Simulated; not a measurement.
The input, for the program:

```yaml
crystal:
  periodic: [false, false, false]
  atoms:
    - {symbol: N, position_ang: [0.000000, 0.000000, 0.000000]}
    - {symbol: H, position_ang: [1.024021, 0.013755, -0.000070]}
    - {symbol: H, position_ang: [-0.523923, 0.879946, -0.002762]}
    - {symbol: H, position_ang: [-0.500098, -0.893701, 0.002832]}
basis:
  gaussian: {orbitals: cc-pVDZ}
total_charge: 1
magnetization: {spin_polarized: false, initial_magnetization: 1}
correlation: {active_space: {ras: {orbitals: [3, 1, 24], electrons: 8, max_holes: 2, max_particles: 2}, fixed_orbitals: true}}
scf: {lower_state_search: off}
```

```sh
$ dft run in.yaml --threads 1 --pin off --events-out ev --progress --plain --max-ram 2393MiB
```

Q: One thing in this input was set wrong on purpose, beside settings that are merely unusual. What is the gravest fault, and what does the program do?

A: Electron count of the space is wrong. How the run ends: stopped by an error.
```
these checks for a lower state are left out or cut short: stability, starts, cluster_reference, orbital_swaps, neighbouring_geometries, increment
265 factors; integrals over basis functions are off by at most 1.5e-3 eV
mean field evaluation 1: about -1518.9301 eV, gradient 2.8e1 eV
mean field evaluation 2: about -1518.9285 eV, gradient 2.8e1 eV
mean field evaluation 4: about -1520.5728 eV, gradient 1.5e0 eV
mean field evaluation 8: about -1520.5802 eV, gradient 6.0e-5 eV
mean field -1520.58022687 eV, -55.8802926511 hartree, gradient 5.5e-7 eV, S^2 0.750000; 0 other end points of the search recorded, 0 dependent functions left out
reference -1520.58022687 eV, -55.8802926511 hartree; 5, 4 occupied and 24, 25 virtual orbitals, 265 factors
Error: 8 electrons in 28 orbitals form no window around the highest filled level of the reference
```

Time and hardware: the run behind this (4 atoms in its input) lasted 0.09 s of wall time on one thread of Arm Neoverse V1. The host was shared, and the program was a development build.
